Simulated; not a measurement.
A first try at a ladder of basis sets of N2, using the program's Python interface.

Script `n2.py`:
```python
'''How the energy of N2 converges with the basis.'''

import dft

n2 = (
    dft.Crystal.molecule()
    .atom('N', [0.46917, -0.15152, 0.24172])
    .atom('N', [-0.46917, 0.15152, -0.24172])
)

base = n2.calculation().correlation('ccsd_t').spin('collinear', total=1)

energies = {}
for basis in ['aug-cc-pVDZ', 'aug-cc-pVTZ']:
    rep = base.basis(gaussian=basis).run(threads=1).report
    size = rep['n_frozen'] + rep['n_occupied'][0] + rep['n_virtual'][0]
    energies[basis] = (rep['reference_energy_ev'] / 27.211386246, rep['free_energy_ev'] / 27.211386246)
    print(f'{basis:14s} {size:4d} orbitals  reference {energies[basis][0]:14.6f} Ha  total {energies[basis][1]:14.6f} Ha')

# two-point extrapolation: the basis-set error of the correlation energy falls as X^-3
small, large = (energies[b][1] - energies[b][0] for b in ('aug-cc-pVDZ', 'aug-cc-pVTZ'))
limit = (3 ** 3 * large - 2 ** 3 * small) / (3 ** 3 - 2 ** 3)
print(f'correlation energy: {small:.6f} and {large:.6f} Ha, extrapolated {limit:.6f} Ha')
print(f'share caught by the larger set: {100 * large / limit:.1f} %')
```

```console
$ python n2.py
Traceback (most recent call last):
  File "n2.py", line 15, in <module>
    rep = base.basis(gaussian=basis).run(threads=1).report
          ~~~~~~~~~~~~~~~~~~~~~~~~~~~~~~^^^^^^^^^^^
  ...
dft.GaussianBasisError: a molecule whose nuclei and cores have a total charge of 14 cannot have a net charge of 0 together with 1 unpaired electrons
$ echo $?
1
```
(Library frames cut from the traceback.)

Why does it end like this?

The fault: the count of unpaired electrons doesn't fit the count of electrons. The change:

```diff
--- before
+++ after
@@ -10,3 +10,3 @@
 
-base = n2.calculation().correlation('ccsd_t').spin('collinear', total=1)
+base = n2.calculation().correlation('ccsd_t')
```

The mended script runs so:

`python n2.py` gives:
```text
aug-cc-pVDZ      46 orbitals  reference    -108.960582 Ha  total    -109.293938 Ha
aug-cc-pVTZ      92 orbitals  reference    -108.984597 Ha  total    -109.380757 Ha
correlation energy: -0.333355 and -0.396161 Ha, extrapolated -0.422605 Ha
share caught by the larger set: 93.7 %
```

Notes:
- The drop along the ladder measures the basis error, and is no property of the molecule.
- The geometry is a force-field or estimated start, not a minimum of this method, and the last set is no limit. Much of the fall in a total is atomic energy, which cancels in bond and reaction energies.
- Inner cores stay frozen, so this is valence correlation.
- An extrapolation from small basis sets is rough.
- Wall time of the script: 2.3 s on 1 thread of Arm Neoverse V1, on a shared host, peak memory 0.29 GiB.
